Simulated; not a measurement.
## Two structures, one formula

Two relaxed structures of C₃H₃O (charge -1), closed shell (PBE0-D4/def2-TZVPD; forces vanish, vibrations not checked).

A:

C1  (-0.072, 0.609, -0.453)
C2  (-0.123, -0.621, 0.021)
C3  (0.520, -1.581, 0.757)
O4  (1.241, -2.547, 0.397)
H5  (-0.898, 1.063, -1.011)
H6  (0.236, -1.511, 1.843)
H7  (0.804, 1.266, -0.342)
(Å)

B:

```
7
angstrom
C -0.2501 0.8765 -0.2720
C -0.0333 -0.4145 0.3703
C 0.4176 -1.5599 0.5279
O 0.8144 -2.6955 0.7642
H -0.6875 0.7957 -1.2839
H -0.9374 1.5310 0.2889
H 0.6764 1.4667 -0.3954
```

Program: an electronic-structure code. Basis: def2-TZVPPD. Cores are frozen in the correlated methods. B3LYP uses VWN-RPA correlation.

(1) Which structure is lower at CCSD(T), and by how much? (Judge from chemistry; the value comes from the calculation.)

T1 diagnostic: at most 0.019.

Answers

(1) By the calculation: B, by 48.1 kJ/mol (electronic energy, against the other). By their contacts, A is C₃H₃O ([CH2][C][CH][O]), total charge -1 and B is C₃H₃O ([CH3][C][C][O]), total charge -1.

All methods give the same order:

```json
{"method": "PBE-D4", "E(B) − E(A) (kJ/mol)": "-43.6"}
{"method": "r2SCAN-D4", "E(B) − E(A) (kJ/mol)": "-47.4"}
{"method": "PBE0-D4", "E(B) − E(A) (kJ/mol)": "-50.7"}
{"method": "B3LYP-D4", "E(B) − E(A) (kJ/mol)": "-43.2"}
{"method": "wB97M-V", "E(B) − E(A) (kJ/mol)": "-46.8"}
{"method": "HF", "E(B) − E(A) (kJ/mol)": "-51.8"}
{"method": "MP2", "E(B) − E(A) (kJ/mol)": "-65.0"}
{"method": "CCSD", "E(B) − E(A) (kJ/mol)": "-49.9"}
{"method": "CCSD(T)", "E(B) − E(A) (kJ/mol)": "-48.1"}
```

Labels in which every atom is bracketed show which atoms are joined, not bond orders.

For scale, one of the runs: CCSD(T)/def2-TZVPPD, 202 basis functions, launched by `dft run in.yaml --threads 2 --pin off --events-out ev --progress --plain --max-ram 4352MiB`. Time: 88 s of wall clock on 2 CPU threads of an Arm Neoverse V1; the host was shared. Peak host memory: 2.6 GiB.
